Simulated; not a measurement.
**AlClH₆Si: a reaction over two bond lengths**

A grid of calculations on the system AlClH₂ + H₄Si, to see where the energy is lowest and how it rises around there.

Computed with an electronic-structure code. Level: RKS SPW92 (LDA)/def2-SVP.

## 1. Reference run: AlClH₆Si, relaxed

Contents of input.yaml:

```yaml
crystal:
  periodic: [false, false, false]
  atoms:
    - { symbol: Al, position_ang: [-1.092519, -0.310175, -0.897186] }
    - { symbol: Cl, position_ang: [0.491238, 1.107428, -2.393203] }
    - { symbol: H, position_ang: [-0.963964, -1.847309, -1.266837] }
    - { symbol: H, position_ang: [-2.318227, 0.5693, -0.406288] }
    - { symbol: H, position_ang: [0.567858, 0.561612, -0.71642] }
    - { symbol: Si, position_ang: [0.735216, 0.044953, 1.075789] }
    - { symbol: H, position_ang: [2.052791, -0.669724, 1.053282] }
    - { symbol: H, position_ang: [0.814101, 1.368752, 1.774548] }
    - { symbol: H, position_ang: [-0.286594, -0.824637, 1.776415] }
basis:
  gaussian: { orbitals: def2-SVP }
hamiltonian:
  xc: lda
output:
  forces: true
relax:
  f_tol: 0.02
  max_steps: 120
  constraints:
    - { distance: [0, 5] }
    - { distance: [1, 4] }
    - { distance: [0, 1] }
    - { distance: [4, 5] }
  escape_saddle: false
```

Started as:

```console
$ dft run input.yaml --threads 1 --pin off --max-ram 2560MiB --backend cpu --events-out ev --progress --plain --runs-dir out
```

What it wrote, shortened:

```text
Warning: RAYON_NUM_THREADS=1 ignored (pool sized by the plan → 1); use --threads N
[...]
Functional definition: SPW92
[...]
932 factors; their error is unknown
[...]
mean field -26983.04090750 eV, -991.6084635888 hartree, gradient 2.2e-5 eV, S^2 0.000000; 0 other end points of the search recorded, 0 dependent functions left out
[...]
reference -26983.04094559 eV, -991.6084649884 hartree; 25, 25 occupied and 59, 59 virtual orbitals, 932 factors
relax step   1: F+E_penalty+E_count = -26983.04090750 eV  Δ(F+E_penalty+E_count) = +0.000e0 eV  max|allowed force component| = 3.230e-2 eV/Å  Δτ_max = 0.0000 Å  (25 SCF iters, accepted)
[...]
relax step   2: F+E_penalty+E_count = -26983.04165075 eV  Δ(F+E_penalty+E_count) = -7.432e-4 eV  max|allowed force component| = 1.163e-2 eV/Å  Δτ_max = 0.0127 Å  (27 SCF iters, accepted)
  distance Al 0 - Si 5 held at 2.712814 Å   reaction = +3.8317e-1 eV/Å
  distance Cl 1 - H 4 held at 1.765046 Å   reaction = -2.2346e-1 eV/Å
  distance Al 0 - Cl 1 held at 2.599221 Å   reaction = +1.6341e0 eV/Å
  distance H 4 - Si 5 held at 1.872687 Å   reaction = +6.3713e-1 eV/Å
932 factors; their error is unknown
[...]
mean field -26983.04165075 eV, -991.6084909026 hartree, gradient 2.3e-5 eV, S^2 0.000000; 1 other end points of the search recorded, 0 dependent functions left out
[...]
reference -26983.04168881 eV, -991.6084923011 hartree; 25, 25 occupied and 59, 59 virtual orbitals, 932 factors
Total energy: -26983.04168881 eV, -991.6084923011 hartree
Atom 0 at    -1.095021    -0.313145    -0.894288 Å, force     1.253088     0.943521    -0.665444 eV/Å
Atom 1 at     0.485180     1.104484    -2.394038 Å, force    -1.009338    -0.822831     0.721521 eV/Å
Atom 2 at    -0.951920    -1.850189    -1.264194 Å, force     0.000950    -0.000297     0.003715 eV/Å
Atom 3 at    -2.313476     0.576961    -0.400452 Å, force    -0.000506    -0.002702     0.001589 eV/Å
Atom 4 at     0.571075     0.564385    -0.715854 Å, force     0.067560    -0.239575     0.814616 eV/Å
Atom 5 at     0.734904     0.045459     1.076027 Å, force    -0.306550     0.132388    -0.895701 eV/Å
Atom 6 at     2.051540    -0.673935     1.050237 Å, force     0.002832    -0.008300     0.008430 eV/Å
Atom 7 at     0.812401     1.370653     1.775548 Å, force     0.000039     0.001367     0.011627 eV/Å
Atom 8 at    -0.294783    -0.824473     1.767114 Å, force    -0.008075    -0.003571    -0.000354 eV/Å
Dipole moment:    -0.069868    -0.190536     0.430578 e Å
```

It took 2.5 s on 1 thread of Intel Xeon 6975P-C (Granite Rapids), shared host; peak memory 0.14 GiB.

Step by step:

| step | energy from step 1 (eV) | largest force component (eV/Å) |
| --- | --- | --- |
| 1 | 0.0000 | 0.0323 |
| 2 | -0.0007 | 0.0116 |

Distances of close pairs at the start and the end, largest changes first:

| bond | before (Å) | after (Å) | change (Å) |
| --- | --- | --- | --- |
| Al1–H5 | 1.884 | 1.892 | +0.007 |
| Si6–H8 | 1.499 | 1.500 | +0.002 |
| Si6–H7 | 1.499 | 1.501 | +0.001 |
| Al1–H4 | 1.586 | 1.588 | +0.001 |
| Al1–H3 | 1.586 | 1.587 | +0.001 |
| Si6–H9 | 1.514 | 1.515 | +0.001 |
| Al1–Cl2 | 2.599 | 2.599 | +0.000 |
| Al1–Si6 | 2.713 | 2.713 | +0.000 |

## 2. The grid

First coordinate, distance Al1–Si6 (bond that forms): 13 values from 2.088 to 3.888 Å. Second coordinate, distance H5–Si6 (bond that breaks): 13 values from 1.278 to 2.778 Å.

Relaxed at each point: all other coordinates. Energies count from a guessed transition structure relaxed with its forming and breaking bonds held. Points are written as (first, second).

Of the runs on the grid, 3 are shown in the steps below; the others differ only in the two coordinates.

## 3. The run at (2.169 Å, 2.325 Å)

Contents of input.yaml:

```yaml
crystal:
  periodic: [false, false, false]
  atoms:
    - { symbol: Al, position_ang: [-0.228408, -0.30219, -1.056153] }
    - { symbol: Cl, position_ang: [0.549933, 1.271656, -2.254453] }
    - { symbol: H, position_ang: [-1.660059, -0.779158, -1.591339] }
    - { symbol: H, position_ang: [-1.164406, 0.077659, 0.375391] }
    - { symbol: H, position_ang: [0.715094, -1.47885, -0.531539] }
    - { symbol: Si, position_ang: [0.18504, 0.169421, 1.020192] }
    - { symbol: H, position_ang: [1.259256, 0.805919, 0.189462] }
    - { symbol: H, position_ang: [-0.229094, 1.249036, 1.998064] }
    - { symbol: H, position_ang: [0.572545, -1.013292, 1.850476] }
basis:
  gaussian: { orbitals: def2-SVP }
hamiltonian:
  xc: lda
output:
  forces: true
relax:
  f_tol: 0.02
  max_steps: 50
  escape_saddle: false
  constraints: [{ distance: [0, 5] }, { distance: [4, 5] }]
scf:
  lower_state_search: "off"
```

Started as:

```console
$ dft run input.yaml --threads 1 --pin off --max-ram 2560MiB --backend cpu --events-out ev --progress --plain --runs-dir out
```

What it wrote:

```text
Warning: RAYON_NUM_THREADS=1 ignored (pool sized by the plan → 1); use --threads N
The last accepted step is kept in <dir> (removed where the run ends without a failure and the disk answers)
Engine: dft, x86_64-unknown-linux-gnu
[... 1 set-up line as earlier in the session ...]
  exchange = slater_x
  correlation = pw_c
these checks for a lower state are left out or cut short: stability, starts, cluster_reference, orbital_swaps, neighbouring_geometries, increment
932 factors; their error is unknown
mean field evaluation 1: about -26981.9588 eV, gradient 1.7e1 eV
mean field evaluation 2: about -26982.7043 eV, gradient 1.2e1 eV
mean field evaluation 4: about -26983.1534 eV, gradient 6.0e-1 eV
mean field evaluation 8: about -26983.0945 eV, gradient 1.0e-1 eV
mean field evaluation 16: about -26983.0945 eV, gradient 5.7e-6 eV
mean field -26983.09450426 eV, -991.6104332331 hartree, gradient 1.2e-6 eV, S^2 0.000000; 0 other end points of the search recorded, 0 dependent functions left out
the calculation of the forces begins
reference -26983.09454069 eV, -991.6104345719 hartree; 25, 25 occupied and 59, 59 virtual orbitals, 932 factors
relax step   1: F+E_penalty+E_count = -26983.09450426 eV  Δ(F+E_penalty+E_count) = +0.000e0 eV  max|allowed force component| = 6.692e-1 eV/Å  Δτ_max = 0.0000 Å  (15 SCF iters, accepted)
  distance Al 0 - Si 5 held at 2.169001 Å   reaction = -5.6310e0 eV/Å
  distance H 4 - Si 5 held at 2.325000 Å   reaction = +2.5917e-1 eV/Å
these checks for a lower state are left out or cut short: stability, starts, cluster_reference, orbital_swaps, neighbouring_geometries, increment
932 factors; their error is unknown
mean field -26983.12237601 eV, -991.6114575011 hartree, gradient 7.4e-7 eV, S^2 0.000000; 0 other end points of the search recorded, 0 dependent functions left out
the calculation of the forces begins
reference -26983.12241231 eV, -991.6114588351 hartree; 25, 25 occupied and 59, 59 virtual orbitals, 932 factors
relax step   2: F+E_penalty+E_count = -26983.12237601 eV  Δ(F+E_penalty+E_count) = -2.787e-2 eV  max|allowed force component| = 2.075e-1 eV/Å  Δτ_max = 0.0463 Å  (19 SCF iters, accepted)
  distance Al 0 - Si 5 held at 2.169001 Å   reaction = -5.3518e0 eV/Å
  distance H 4 - Si 5 held at 2.325000 Å   reaction = +1.9686e-1 eV/Å
these checks for a lower state are left out or cut short: stability, starts, cluster_reference, orbital_swaps, neighbouring_geometries, increment
932 factors; their error is unknown
mean field evaluation 32: about -26983.1286 eV, gradient 7.5e-7 eV
mean field -26983.12859117 eV, -991.6116859039 hartree, gradient 7.5e-7 eV, S^2 0.000000; 0 other end points of the search recorded, 0 dependent functions left out
the calculation of the forces begins
reference -26983.12862744 eV, -991.6116872371 hartree; 25, 25 occupied and 59, 59 virtual orbitals, 932 factors
relax step   3: F+E_penalty+E_count = -26983.12859117 eV  Δ(F+E_penalty+E_count) = -6.215e-3 eV  max|allowed force component| = 5.510e-2 eV/Å  Δτ_max = 0.0317 Å  (19 SCF iters, accepted)
  distance Al 0 - Si 5 held at 2.169001 Å   reaction = -5.2366e0 eV/Å
  distance H 4 - Si 5 held at 2.325000 Å   reaction = +1.9278e-1 eV/Å
these checks for a lower state are left out or cut short: stability, starts, cluster_reference, orbital_swaps, neighbouring_geometries, increment
932 factors; their error is unknown
mean field -26983.13115725 eV, -991.6117802056 hartree, gradient 7.6e-7 eV, S^2 0.000000; 0 other end points of the search recorded, 0 dependent functions left out
the calculation of the forces begins
reference -26983.13119354 eV, -991.6117815393 hartree; 25, 25 occupied and 59, 59 virtual orbitals, 932 factors
relax step   4: F+E_penalty+E_count = -26983.13115725 eV  Δ(F+E_penalty+E_count) = -2.566e-3 eV  max|allowed force component| = 1.142e-1 eV/Å  Δτ_max = 0.0288 Å  (19 SCF iters, accepted)
  distance Al 0 - Si 5 held at 2.169001 Å   reaction = -5.1808e0 eV/Å
  distance H 4 - Si 5 held at 2.325000 Å   reaction = +2.0441e-1 eV/Å
these checks for a lower state are left out or cut short: stability, starts, cluster_reference, orbital_swaps, neighbouring_geometries, increment
932 factors; their error is unknown
mean field -26983.14003904 eV, -991.6121066055 hartree, gradient 9.7e-7 eV, S^2 0.000000; 0 other end points of the search recorded, 0 dependent functions left out
the calculation of the forces begins
reference -26983.14007543 eV, -991.6121079427 hartree; 25, 25 occupied and 59, 59 virtual orbitals, 932 factors
relax step   5: F+E_penalty+E_count = -26983.14003904 eV  Δ(F+E_penalty+E_count) = -8.882e-3 eV  max|allowed force component| = 1.381e-1 eV/Å  Δτ_max = 0.1095 Å  (17 SCF iters, accepted)
  distance Al 0 - Si 5 held at 2.169001 Å   reaction = -5.0656e0 eV/Å
  distance H 4 - Si 5 held at 2.325000 Å   reaction = +2.0976e-1 eV/Å
these checks for a lower state are left out or cut short: stability, starts, cluster_reference, orbital_swaps, neighbouring_geometries, increment
932 factors; their error is unknown
mean field -26983.14881554 eV, -991.6124291359 hartree, gradient 1.0e-6 eV, S^2 0.000000; 0 other end points of the search recorded, 0 dependent functions left out
the calculation of the forces begins
reference -26983.14885198 eV, -991.6124304749 hartree; 25, 25 occupied and 59, 59 virtual orbitals, 932 factors
relax step   6: F+E_penalty+E_count = -26983.14881554 eV  Δ(F+E_penalty+E_count) = -8.776e-3 eV  max|allowed force component| = 2.242e-1 eV/Å  Δτ_max = 0.1952 Å  (17 SCF iters, accepted)
  distance Al 0 - Si 5 held at 2.169001 Å   reaction = -5.0698e0 eV/Å
  distance H 4 - Si 5 held at 2.325000 Å   reaction = +4.0813e-1 eV/Å
these checks for a lower state are left out or cut short: stability, starts, cluster_reference, orbital_swaps, neighbouring_geometries, increment
932 factors; their error is unknown
mean field -26983.16042167 eV, -991.6128556534 hartree, gradient 7.7e-7 eV, S^2 0.000000; 0 other end points of the search recorded, 0 dependent functions left out
the calculation of the forces begins
reference -26983.16045806 eV, -991.6128569908 hartree; 25, 25 occupied and 59, 59 virtual orbitals, 932 factors
relax step   7: F+E_penalty+E_count = -26983.16042167 eV  Δ(F+E_penalty+E_count) = -1.161e-2 eV  max|allowed force component| = 1.578e-1 eV/Å  Δτ_max = 0.0781 Å  (17 SCF iters, accepted)
  distance Al 0 - Si 5 held at 2.169001 Å   reaction = -4.9917e0 eV/Å
  distance H 4 - Si 5 held at 2.325000 Å   reaction = +2.9652e-1 eV/Å
these checks for a lower state are left out or cut short: stability, starts, cluster_reference, orbital_swaps, neighbouring_geometries, increment
932 factors; their error is unknown
mean field evaluation 64: about -26983.1780 eV, gradient 5.6e-4 eV
mean field -26983.17796964 eV, -991.6135005294 hartree, gradient 5.9e-7 eV, S^2 0.000000; 0 other end points of the search recorded, 0 dependent functions left out
the calculation of the forces begins
reference -26983.17800607 eV, -991.6135018681 hartree; 25, 25 occupied and 59, 59 virtual orbitals, 932 factors
relax step   8: F+E_penalty+E_count = -26983.17796964 eV  Δ(F+E_penalty+E_count) = -1.755e-2 eV  max|allowed force component| = 1.621e-1 eV/Å  Δτ_max = 0.2000 Å  (17 SCF iters, accepted)
  distance Al 0 - Si 5 held at 2.169001 Å   reaction = -4.9760e0 eV/Å
  distance H 4 - Si 5 held at 2.325000 Å   reaction = +1.9110e-1 eV/Å
these checks for a lower state are left out or cut short: stability, starts, cluster_reference, orbital_swaps, neighbouring_geometries, increment
932 factors; their error is unknown
mean field -26983.17680259 eV, -991.6134576412 hartree, gradient 6.5e-7 eV, S^2 0.000000; 0 other end points of the search recorded, 0 dependent functions left out
the calculation of the forces begins
reference -26983.17683903 eV, -991.6134589803 hartree; 25, 25 occupied and 59, 59 virtual orbitals, 932 factors
relax step   9: F+E_penalty+E_count = -26983.17680259 eV  Δ(F+E_penalty+E_count) = +1.167e-3 eV  max|allowed force component| = 3.157e-1 eV/Å  Δτ_max = 0.1938 Å  (17 SCF iters, rejected (line search))
  distance Al 0 - Si 5 held at 2.169001 Å   reaction = -5.2658e0 eV/Å
  distance H 4 - Si 5 held at 2.325000 Å   reaction = +3.6871e-1 eV/Å
these checks for a lower state are left out or cut short: stability, starts, cluster_reference, orbital_swaps, neighbouring_geometries, increment
932 factors; their error is unknown
mean field -26983.18655817 eV, -991.6138161521 hartree, gradient 6.3e-7 eV, S^2 0.000000; 0 other end points of the search recorded, 0 dependent functions left out
the calculation of the forces begins
reference -26983.18659465 eV, -991.6138174925 hartree; 25, 25 occupied and 59, 59 virtual orbitals, 932 factors
relax step  10: F+E_penalty+E_count = -26983.18655817 eV  Δ(F+E_penalty+E_count) = -8.589e-3 eV  max|allowed force component| = 5.592e-2 eV/Å  Δτ_max = 0.0817 Å  (17 SCF iters, accepted)
  distance Al 0 - Si 5 held at 2.169001 Å   reaction = -5.0809e0 eV/Å
  distance H 4 - Si 5 held at 2.325000 Å   reaction = +2.4452e-1 eV/Å
these checks for a lower state are left out or cut short: stability, starts, cluster_reference, orbital_swaps, neighbouring_geometries, increment
932 factors; their error is unknown
mean field -26983.18724208 eV, -991.6138412852 hartree, gradient 2.7e-6 eV, S^2 0.000000; 0 other end points of the search recorded, 0 dependent functions left out
the calculation of the forces begins
reference -26983.18727839 eV, -991.6138426196 hartree; 25, 25 occupied and 59, 59 virtual orbitals, 932 factors
relax step  11: F+E_penalty+E_count = -26983.18724208 eV  Δ(F+E_penalty+E_count) = -6.839e-4 eV  max|allowed force component| = 6.987e-2 eV/Å  Δτ_max = 0.1000 Å  (16 SCF iters, accepted)
  distance Al 0 - Si 5 held at 2.169001 Å   reaction = -5.1017e0 eV/Å
  distance H 4 - Si 5 held at 2.325000 Å   reaction = +1.7019e-1 eV/Å
these checks for a lower state are left out or cut short: stability, starts, cluster_reference, orbital_swaps, neighbouring_geometries, increment
932 factors; their error is unknown
mean field -26983.18813334 eV, -991.6138740385 hartree, gradient 2.3e-6 eV, S^2 0.000000; 0 other end points of the search recorded, 0 dependent functions left out
the calculation of the forces begins
reference -26983.18816966 eV, -991.6138753732 hartree; 25, 25 occupied and 59, 59 virtual orbitals, 932 factors
relax step  12: F+E_penalty+E_count = -26983.18813334 eV  Δ(F+E_penalty+E_count) = -8.913e-4 eV  max|allowed force component| = 2.945e-2 eV/Å  Δτ_max = 0.0280 Å  (18 SCF iters, accepted)
  distance Al 0 - Si 5 held at 2.169001 Å   reaction = -5.1454e0 eV/Å
  distance H 4 - Si 5 held at 2.325000 Å   reaction = +2.3274e-1 eV/Å
these checks for a lower state are left out or cut short: stability, starts, cluster_reference, orbital_swaps, neighbouring_geometries, increment
932 factors; their error is unknown
mean field evaluation 96: about -26983.2477 eV, gradient 6.9e-1 eV
mean field -26983.18851137 eV, -991.6138879309 hartree, gradient 2.2e-6 eV, S^2 0.000000; 0 other end points of the search recorded, 0 dependent functions left out
the calculation of the forces begins
reference -26983.18854768 eV, -991.6138892651 hartree; 25, 25 occupied and 59, 59 virtual orbitals, 932 factors
relax step  13: F+E_penalty+E_count = -26983.18851137 eV  Δ(F+E_penalty+E_count) = -3.780e-4 eV  max|allowed force component| = 1.515e-2 eV/Å  Δτ_max = 0.0209 Å  (18 SCF iters, accepted)
  distance Al 0 - Si 5 held at 2.169001 Å   reaction = -5.1220e0 eV/Å
  distance H 4 - Si 5 held at 2.325000 Å   reaction = +2.1687e-1 eV/Å
Total energy: -26983.18854768 eV, -991.6138892651 hartree
Atom 0 at    -0.142426    -0.196538    -1.059537 Å, force    -0.485753    -0.639750    -5.047028 eV/Å
Atom 1 at     1.094398     0.919408    -2.414324 Å, force     0.003284    -0.000228    -0.000459 eV/Å
Atom 2 at    -1.679224    -0.160801    -1.489267 Å, force    -0.004238     0.000369    -0.008981 eV/Å
Atom 3 at    -1.257624    -0.459540     0.590217 Å, force     0.011445     0.003038    -0.003418 eV/Å
Atom 4 at     0.593655    -1.521978    -0.521877 Å, force    -0.056819     0.150350     0.147136 eV/Å
Atom 5 at     0.059674     0.073162     1.083120 Å, force     0.527129     0.476294     4.923109 eV/Å
Atom 6 at     0.635833     0.985058    -0.005479 Å, force     0.010540     0.007342    -0.015147 eV/Å
Atom 7 at    -0.355384     1.169277     2.043039 Å, force    -0.010865    -0.000625     0.004778 eV/Å
Atom 8 at     1.051000    -0.807848     1.774210 Å, force     0.005277     0.003209     0.000010 eV/Å
Dipole moment:    -0.089276    -0.089938     0.741225 e Å
Checks for a lower state left out: stability, starts, cluster_reference, orbital_swaps, neighbouring_geometries, increment
```

Wall time 10 s (1 thread of Intel Xeon 6975P-C (Granite Rapids), shared host); peak memory 0.12 GiB.

Step by step: (the energy doesn't fall at every step)

| step | energy from step 1 (eV) | largest force component (eV/Å) |
| --- | --- | --- |
| 1 | 0.0000 | 0.6692 |
| 2 | -0.0279 | 0.2075 |
| 3 | -0.0341 | 0.0551 |
| 4 | -0.0367 | 0.1142 |
| 5 | -0.0455 | 0.1381 |
| 6 | -0.0543 | 0.2242 |
| 7 | -0.0659 | 0.1578 |
| 8 | -0.0835 | 0.1621 |
| 9 | -0.0823 | 0.3157 |
| 10 | -0.0921 | 0.0559 |
| 11 | -0.0927 | 0.0699 |
| 12 | -0.0936 | 0.0295 |
| 13 | -0.0940 | 0.0151 |

Distances of close pairs at the start and the end, largest changes first:

| bond | before (Å) | after (Å) | change (Å) |
| --- | --- | --- | --- |
| Al1–H7 | 2.234 | 1.764 | -0.470 |
| Al1–H4 | 1.752 | 2.009 | +0.257 |
| Si6–H7 | 1.500 | 1.533 | +0.033 |
| Al1–Cl2 | 2.126 | 2.147 | +0.021 |
| Al1–H5 | 1.597 | 1.609 | +0.012 |
| H4–Si6 | 1.498 | 1.504 | +0.006 |
| Al1–H3 | 1.601 | 1.596 | -0.005 |
| Si6–H8 | 1.514 | 1.515 | +0.001 |

On the map this point reads −14 kJ/mol.

## 4. The run at (3.006 Å, 1.543 Å)

Contents of input.yaml:

```yaml
crystal:
  periodic: [false, false, false]
  atoms:
    - { symbol: Al, position_ang: [-0.99615, -0.10436, -1.251239] }
    - { symbol: Cl, position_ang: [-0.336621, 1.029296, -2.908585] }
    - { symbol: H, position_ang: [-0.883269, -1.693168, -1.301063] }
    - { symbol: H, position_ang: [-1.680095, 0.679937, -0.034001] }
    - { symbol: H, position_ang: [0.837586, 0.197531, -0.354481] }
    - { symbol: Si, position_ang: [0.771076, 0.022432, 1.177108] }
    - { symbol: H, position_ang: [2.161658, -0.433593, 1.528296] }
    - { symbol: H, position_ang: [0.379657, 1.350799, 1.744577] }
    - { symbol: H, position_ang: [-0.25394, -1.048671, 1.399489] }
basis:
  gaussian: { orbitals: def2-SVP }
hamiltonian:
  xc: lda
output:
  forces: true
relax:
  f_tol: 0.02
  max_steps: 50
  escape_saddle: false
  constraints: [{ distance: [0, 5] }, { distance: [4, 5] }]
scf:
  lower_state_search: "off"
```

Started as:

```console
$ dft run input.yaml --threads 1 --pin off --max-ram 2560MiB --backend cpu --events-out ev --progress --plain --runs-dir out
```

What it wrote, shortened:

```text
Warning: RAYON_NUM_THREADS=1 ignored (pool sized by the plan → 1); use --threads N
[...]
[... 1 set-up line as earlier in the session ...]
[...]
932 factors; their error is unknown
[...]
mean field -26984.37976427 eV, -991.6576656674 hartree, gradient 5.1e-6 eV, S^2 0.000000; 0 other end points of the search recorded, 0 dependent functions left out
[...]
reference -26984.37980155 eV, -991.6576670373 hartree; 25, 25 occupied and 59, 59 virtual orbitals, 932 factors
relax step   1: F+E_penalty+E_count = -26984.37976427 eV  Δ(F+E_penalty+E_count) = +0.000e0 eV  max|allowed force component| = 1.712e-1 eV/Å  Δτ_max = 0.0000 Å  (15 SCF iters, accepted)
[...]
relax step   6: F+E_penalty+E_count = -26984.41239172 eV  Δ(F+E_penalty+E_count) = -3.666e-4 eV  max|allowed force component| = 7.089e-3 eV/Å  Δτ_max = 0.0183 Å  (20 SCF iters, accepted)
[...]
Atom 0 at    -0.966446    -0.098526    -1.256924 Å, force     0.053153     0.004929     0.073909 eV/Å
Atom 1 at    -0.330810     1.053662    -2.908250 Å, force    -0.002071    -0.000736     0.001496 eV/Å
Atom 2 at    -0.883193    -1.685129    -1.390089 Å, force    -0.000524    -0.000003    -0.002246 eV/Å
Atom 3 at    -1.790905     0.653350    -0.108875 Å, force     0.000922    -0.001755     0.001041 eV/Å
Atom 4 at     0.784780     0.157897    -0.350594 Å, force     0.002135    -0.009926     0.101713 eV/Å
Atom 5 at     0.781502     0.016565     1.185916 Å, force    -0.054518     0.006594    -0.177386 eV/Å
Atom 6 at     2.176927    -0.429980     1.520430 Å, force    -0.000830    -0.000512     0.003342 eV/Å
Atom 7 at     0.460768     1.360609     1.763528 Å, force     0.000820    -0.000737    -0.001543 eV/Å
Atom 8 at    -0.232722    -1.028246     1.544959 Å, force     0.000912     0.002146    -0.000326 eV/Å
Dipole moment:     0.210210    -0.094610     0.559591 e Å
Checks for a lower state left out: stability, starts, cluster_reference, orbital_swaps, neighbouring_geometries, increment
```

Run time: 5.3 s. Hardware: 1 thread of Intel Xeon 6975P-C (Granite Rapids), shared host; peak memory 0.13 GiB.

On the map this point reads −132 kJ/mol.

(Continued in part 2 of 2.)
